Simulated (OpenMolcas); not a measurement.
**A workflow on NClO (nitrosyl chloride)**

Aim: the energy (UHF/STO-3G), then a single-point energy (CASSCF(4,4)/STO-3G), then the energy (CASPT2(4,4)/STO-3G), then a single-point energy (SC-NEVPT2(4,4)/STO-3G), then a single-point energy (MRCI(4,4)/STO-3G) of NClO (nitrosyl chloride). 

Program for the calculation: OpenMolcas 26.06.

4 further runs of the same task are left out: 4 that didn't finish.

### 1 The structure to begin with

The species is NClO (3 atoms), meant as a singlet with charge 0. As SMILES, `O=NCl`. The N2–Cl3 distance was set to 3.139 Å, away from the relaxed value. At this shape a bond of the SMILES string is far longer than usual.

Bond lengths: O1–N2 1.163 Å.

### 2 The energy at UHF/STO-3G (run 1)

step1.inp reads:

```
* ClNO Hartree-Fock
&gateway
baslib=$CurrDir
coord
3
bohr
O      3.30860053    -2.64122296     1.53641537
N      1.43854645    -3.06707274     0.46169033
Cl    -1.89220167     1.65812129    -0.86281115
basis=STO-3G
group=NoSym
&seward
&scf
uhf
scramble=0.25
prorbitals=1 1
```

The basis set STO-3G is read from a file made from the Basis Set Exchange's data (not shown).

Command:

```
export MOLCAS_MEM=1860
pymolcas step1.inp > step1.log
```

What it wrote:

```text
--- Start Module: gateway ---
[...]
--- Stop Module: gateway /rc=_RC_ALL_IS_WELL_ ---
--- Start Module: seward ---
[...]
      Basis functions           19
--- Stop Module: seward /rc=_RC_ALL_IS_WELL_ ---
--- Start Module: scf ---
[...]
       Convergence after  88 Iterations
[...]
::    Total SCF energy                               -582.0773609421
[...]
      Total spin, S                                     0.7319248172
[...]
      Total electronic charge=   32.000000
      Total            charge=   -0.000000
[...]
      Dipole Moment (debye):
      Origin of the operator (angstrom)=    0.0562   -0.2217    0.0071
                   X=  2.7986E-01               Y= -8.0311E-03               Z=  1.5314E-01           Total=  3.1912E-01
      Quadrupole Moment (debye*angstrom):
[...]
--- Stop Module: scf /rc=_RC_ALL_IS_WELL_ ---
[...]
```

It took 2.8 s on 1 thread of Arm Neoverse V2, shared host; peak memory 0.37 GiB.

### 3 The energy at CASSCF(4,4)/STO-3G (run 2)

step2.input reads:

```
* ClNO CASSCF

&GATEWAY
  BASLIB = $CurrDir
  COORD
  3
  bohr
  O      3.30860053    -2.64122296     1.53641537
  N      1.43854645    -3.06707274     0.46169033
  Cl    -1.89220167     1.65812129    -0.86281115
  BASIS = STO-3G
  GROUP = NoSym

&SEWARD

&RASSCF
  FILEORB = $CurrDir/step1.UnaOrb
  SPIN = 1
  NACTEL = 4 0 0
  INACTIVE = 14
  RAS2 = 4
  ORBLISTING = Nothing
  ORBAPPEAR = Compact
```

The basis set STO-3G is read from a file made from the Basis Set Exchange's data (not shown).

Command:

```
export MOLCAS_MEM=1860
pymolcas step2.input > step2.log
```

What it wrote:

```text
--- Start Module: gateway ---
[...]
--- Stop Module: gateway /rc=_RC_ALL_IS_WELL_ ---
--- Start Module: seward ---
[...]
      Basis functions           19
--- Stop Module: seward /rc=_RC_ALL_IS_WELL_ ---
--- Start Module: rasscf ---
[...]
      Number of active orbitals                  4
[...]
      Spin quantum number                      0.0
[...]
      Active orbitals                            4
[...]
      Number of CSFs                            20
[...]
      Number of root(s) required                 1
[...]
      Convergence after 16 iterations
[...]
      printout of CI-coefficients larger than  0.05 for root  1
      energy=    -582.124323
      conf/sym  1111     Coeff  Weight
             1  2200  -0.74310 0.55220
             6  2020   0.62053 0.38506
            14  0202   0.18820 0.03542
            20  0022  -0.15660 0.02452
      Natural orbitals and occupation numbers for root  1
      sym 1:   1.877318   1.178037   0.821965   0.122680
      ************************************************************************************************************************
      *                                                    Final results                                                     *
[...]
::    RASSCF root number  1 Total energy:   -582.12432303
[...]
      Total electronic charge=   32.000000
      Total            charge=   -0.000000
[...]
      Dipole Moment (debye):
      Origin of the operator (angstrom)=    0.0562   -0.2217    0.0071
                   X=  4.1332E-01               Y= -3.2375E-02               Z=  2.2400E-01           Total=  4.7123E-01
      Quadrupole Moment (debye*angstrom):
[...]
--- Stop Module: rasscf /rc=_RC_ALL_IS_WELL_ ---
[...]
```

Run time: 1.5 s. Hardware: 1 thread of Arm Neoverse V2, shared host; peak memory 0.37 GiB.

### 4 A single-point energy at CASPT2(4,4)/STO-3G (run 3)

step3.input reads:

```
>>> EXPORT MOLCAS_PRINT=2

&GATEWAY
  BASLIB=$CurrDir
  COORD
  3
  bohr
  O      3.30860053    -2.64122296     1.53641537
  N      1.43854645    -3.06707274     0.46169033
  Cl    -1.89220167     1.65812129    -0.86281115
  BASIS=STO-3G
  GROUP=NoSym

&SEWARD

&RASSCF
  FILEORB=$CurrDir/step2.RasOrb
  SPIN=1
  NACTEL=4 0 0
  INACTIVE=14
  RAS2=4
  ORBLISTING=Nothing
  ORBAPPEAR=Compact

&CASPT2
  IMAGINARY=0.1
  FROZEN=7
```

The basis set STO-3G is read from a file made from the Basis Set Exchange's data (not shown).

Command:

```
export MOLCAS_MEM=1860
pymolcas step3.input > step3.log
```

What it wrote:

```text
--- Start Module: gateway ---

                                              &GATEWAY

                       available to each process: 1.9 GB of memory, 1 thread

 Basis Set     1 Label: O.STO-3G
 Basis set is read from library:.
 basistype.tbl is not found

 Basis Set     2 Label: N.STO-3G
 Basis set is read from library:.
 basistype.tbl is not found

 Basis Set     3 Label: CL.STO-3G
 Basis set is read from library:.
 basistype.tbl is not found

++    Symmetry information:
      ---------------------

                    Character Table for C1

                             E
                    a        1  x, y, xy, Rz, z, xz, Ry, yz, Rx, I
--

++    Basis set information:
      ----------------------

      Basis set label: O.STO-3G.........

      Electronic valence basis set:
      ------------------
      Associated Effective Charge   8.000000 au
      Associated Actual Charge      8.000000 au
      Nuclear Model: Point charge

      Shell  nPrim  nBasis  Cartesian Spherical Contaminant
         s       6       2        X
[... 108 lines left out ...]
      Nuclear repulsion energy =   64.52616622
[... 77 lines left out ...]
      Convergence after  4 iterations
[... 10 lines left out ...]
      printout of CI-coefficients larger than  0.05 for root  1
[... 1 line left out ...]
      conf/sym  1111     Coeff  Weight
[... 9 lines left out ...]
      *                                                    Final results                                                     *
[... 6 lines left out ...]
      RASSCF energy for state  1                   -582.12432303
[... 12 lines left out ...]
::    RASSCF root number  1 Total energy:   -582.12432303
[... 29 lines left out ...]
      Dipole Moment (debye):
[... 13 lines left out ...]
      Spin density orbitals for root   1 are written to the SPDORB.1 file
[... 52 lines left out ...]
      Imaginary shift                            0.10
[... 3 lines left out ...]
--------------------------------------------------------------------------------
 Estimated memory requirements:
  POLY3 :                   250840
  RHS:                      253264
  SIGMA :                   251792
  PRPCTL:                        0
 Available workspace:    232490254

++ CASPT2 computation for group   1

********************************************************************************
 Multi-State initialization phase begins for group   1
--------------------------------------------------------------------------------
********************************************************************************
 Compute H0 matrices for state    1
--------------------------------------------------------------------------------
--------------------------------------------------------------------------------
 H0 matrices have been computed.

********************************************************************************
  CASPT2 EQUATION SOLUTION
--------------------------------------------------------------------------------
 Invalid disk address                    -8
 I/O error in DaFile_checkarg
 Unit =                    45

--- Stop Module: caspt2 /rc=-6 ---

.########################.
.# Non-zero return code #.
.########################.

    Timing: Wall=1.18 User=0.92 System=0.26
```

It took 1.4 s on 1 thread of Arm Neoverse V2, shared host; peak memory 0.37 GiB.

The job broke off with an error.

### 5 A single-point energy at SC-NEVPT2(4,4)/STO-3G (run 4)

step4.inp reads:

```
>>> EXPORT MOLCAS_PRINT=2
&GATEWAY
BASLIB=$CurrDir
COORD
3
bohr
O      3.30860053    -2.64122296     1.53641537
N      1.43854645    -3.06707274     0.46169033
Cl    -1.89220167     1.65812129    -0.86281115
BASIS=STO-3G
GROUP=NoSym
&SEWARD
&RASSCF
FILEORB=$CurrDir/step2.RasOrb
SPIN=1
NACTEL=4 0 0
INACTIVE=14
RAS2=4
ORBLISTING=Nothing
ORBAPPEAR=Compact
&CASPT2
SC-NEVPT2
FROZEN=7
```

The basis set STO-3G is read from a file made from the Basis Set Exchange's data (not shown).

Command:

```
export MOLCAS_MEM=1860
pymolcas step4.inp > step4.log
```

What it wrote:

```text
--- Start Module: gateway ---
[...]
--- Stop Module: gateway /rc=_RC_ALL_IS_WELL_ ---
[...]
      Basis functions           19
[...]
--- Start Module: rasscf ---
[...]
      Number of active orbitals                  4
[...]
      Spin quantum number                      0.0
[...]
      Active orbitals                            4
[...]
      Number of CSFs                            20
[...]
      Number of root(s) required                 1
[...]
      Convergence after  4 iterations
[...]
      printout of CI-coefficients larger than  0.05 for root  1
      energy=    -582.124323
      conf/sym  1111     Coeff  Weight
             1  2200  -0.74310 0.55220
             6  2020   0.62053 0.38506
            14  0202   0.18820 0.03542
            20  0022  -0.15660 0.02452
      Natural orbitals and occupation numbers for root  1
      sym 1:   1.877318   1.178036   0.821966   0.122680
      ************************************************************************************************************************
      *                                                    Final results                                                     *
[...]
::    RASSCF root number  1 Total energy:   -582.12432303
[...]
      Total electronic charge=   32.000000
      Total            charge=   -0.000000
[...]
      Dipole Moment (debye):
      Origin of the operator (angstrom)=    0.0562   -0.2217    0.0071
                   X=  4.1332E-01               Y= -3.2376E-02               Z=  2.2398E-01           Total=  4.7123E-01
      Quadrupole Moment (debye*angstrom):
[...]
--- Stop Module: rasscf /rc=_RC_ALL_IS_WELL_ ---
--- Start Module: caspt2 ---
[...]
 ###    WARNING: User changed nr of frozen orbitals.                         ###
 ###############################################################################
[...]
      E2 (Variational):          -0.0662102991
[...]
      E2 (Variational):          -0.0658432828
      Total energy:            -582.1901663104
[...]
      Reference weight:           0.97148
[...]
::    SC-NEVPT2 Root  1     Total energy:   -582.19016631
[...]
--- Stop Module: caspt2 /rc=_RC_ALL_IS_WELL_ ---
[...]
```

Wall time 1.4 s (1 thread of Arm Neoverse V2, shared host); peak memory 0.37 GiB.

### 6 A single-point energy at MRCI(4,4)/STO-3G (run 5)

step5.input reads:

```
* ClNO MRCI

&GATEWAY
  BasLib
  $CurrDir
  Coord
  3
  bohr
  O      3.30860053    -2.64122296     1.53641537
  N      1.43854645    -3.06707274     0.46169033
  Cl    -1.89220167     1.65812129    -0.86281115
  Basis
  STO-3G
  Group
  NoSym

&SEWARD

&RASSCF
  FileOrb
  $CurrDir/step2.RasOrb
  Spin
  1
  Nactel
  4 0 0
  Inactive
  14
  Ras2
  4
  OrbListing
  Nothing
  OrbAppear
  Compact

&MOTRA
  LumOrb
  Frozen
  7

&GUGA
  Electrons
  18
  Spin
  1
  Inactive
  7
  Active
  4
  CIAll
  1

&MRCI
  SDCI
```

The basis set STO-3G is read from a file made from the Basis Set Exchange's data (not shown).

Command:

```
export MOLCAS_MEM=1860
pymolcas step5.input > step5.log
```

What it wrote:

```text
--- Start Module: gateway ---
[...]
--- Stop Module: gateway /rc=_RC_ALL_IS_WELL_ ---
[...]
      Basis functions           19
[...]
      Number of active orbitals                  4
[...]
      Spin quantum number                      0.0
[...]
      Active orbitals                            4
[...]
      Number of CSFs                            20
[...]
      Number of root(s) required                 1
[...]
      Convergence after  4 iterations
[...]
      printout of CI-coefficients larger than  0.05 for root  1
      energy=    -582.124323
      conf/sym  1111     Coeff  Weight
             1  2200  -0.74310 0.55220
             6  2020   0.62053 0.38506
            14  0202   0.18820 0.03542
            20  0022  -0.15660 0.02452
      Natural orbitals and occupation numbers for root  1
      sym 1:   1.877318   1.178036   0.821966   0.122680
      ************************************************************************************************************************
      *                                                    Final results                                                     *
[...]
::    RASSCF root number  1 Total energy:   -582.12432303
[...]
      Dipole Moment (debye):
      Origin of the operator (angstrom)=    0.0562   -0.2217    0.0071
                   X=  4.1332E-01               Y= -3.2376E-02               Z=  2.2398E-01           Total=  4.7123E-01
      Quadrupole Moment (debye*angstrom):
[...]
      *** WARNING: Default frozen orbitals is overwritten by user input.
      *** Default values:   7
[...]
--- Start Module: guga ---
[...]
--- Stop Module: guga /rc=_RC_ALL_IS_WELL_ ---
--- Start Module: mrci ---
[...]
       (But an ACPF correction will be computed)
       USE THE DEFAULT ACPF G-VALUE GFAC=  0.11111111111111110
[...]
                      CI ENERGY:  -582.20655989
[...]
                ACPF CORRECTION:    -0.00446517
[...]
      Total electronic charge=   32.000000
      Total            charge=   -0.000000
[...]
     ACPF CORRECTION:     -0.00446517
[...]
  CI State   1     Total energy:   -582.20655989     QDav:     -0.00505764     QACPF:     -0.00446517
[...]
--- Stop Module: mrci /rc=_RC_ALL_IS_WELL_ ---
[...]
```

Wall time 2.6 s (1 thread of Arm Neoverse V2, shared host); peak memory 0.37 GiB.

### 7 Summary of results

| quantity | value |
| --- | --- |
| run 1, UHF/STO-3G: total energy | -582.07736 Eh |
| run 1, UHF/STO-3G: dipole moment | 0.32 D |
| run 1, UHF/STO-3G: HOMO energy | -9.03 eV |
| run 1, UHF/STO-3G: LUMO energy | 1.80 eV |
| run 1, UHF/STO-3G: HOMO–LUMO gap | 10.83 eV |
| run 1, UHF/STO-3G: ⟨S²⟩ | 1.268 |
| run 2, CASSCF(4,4)/STO-3G: total energy | -582.12432 Eh |
| run 2, CASSCF(4,4)/STO-3G: dipole moment (CASSCF density) | 0.47 D |
| run 4, SC-NEVPT2(4,4)/STO-3G: total energy | -582.19017 Eh |
| run 4, SC-NEVPT2(4,4)/STO-3G: dipole moment (CASSCF density) | 0.47 D |
| run 5, MRCI(4,4)/STO-3G: total energy | -582.20656 Eh |
| run 5, MRCI(4,4)/STO-3G: dipole moment (CASSCF density) | 0.47 D |
| run 3, CASPT2(4,4)/STO-3G | no result (crashed) |

**Reading.** ⟨S²⟩ (run 1, UHF/STO-3G) is 1.27 where a pure singlet has 0.00: the reference is spin-contaminated. 1 of the 5 runs did not end normally.
